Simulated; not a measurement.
The input, for the program:

```yaml
crystal:
  periodic: [false, false, false]
  atoms:
    - {symbol: Al, position_ang: [-1.117033, 0.000000, 0.000000]}
    - {symbol: H, position_ang: [-1.909957, 1.373384, 0.000000]}
    - {symbol: H, position_ang: [-1.909957, -1.373384, 0.000000]}
    - {symbol: H, position_ang: [0.468814, 0.000000, 0.000000]}
    - {symbol: C, position_ang: [2.329967, 0.000000, 0.000000]}
    - {symbol: H, position_ang: [2.744435, 0.000000, 0.996161]}
    - {symbol: H, position_ang: [2.744435, 0.000000, -0.996161]}
basis:
  gaussian: {orbitals: 6-31G}
magnetization: {spin_polarized: false, initial_magnetization: 2}
correlation: {method: sc_nevpt2, electrons: outside_noble_gas}
scf: {lower_state_search: full}
```

```sh
$ dft run in.yaml --threads 1 --pin off --events-out ev --progress --plain --max-ram 2393MiB
```

Q: What does the program do with this input?

A: Refused. The input was made wrong on purpose (method needs an active space), so the run isn't a sound calculation of what was asked.
```
Error: this correlation method needs an active space: name one as the reference
```

The CCSD(T)/6-31G run behind this (7 atoms in its input) lasted 0.03 s of wall time on one thread of Arm Neoverse V1. The host was shared, so the time is rough. The program was a development build.
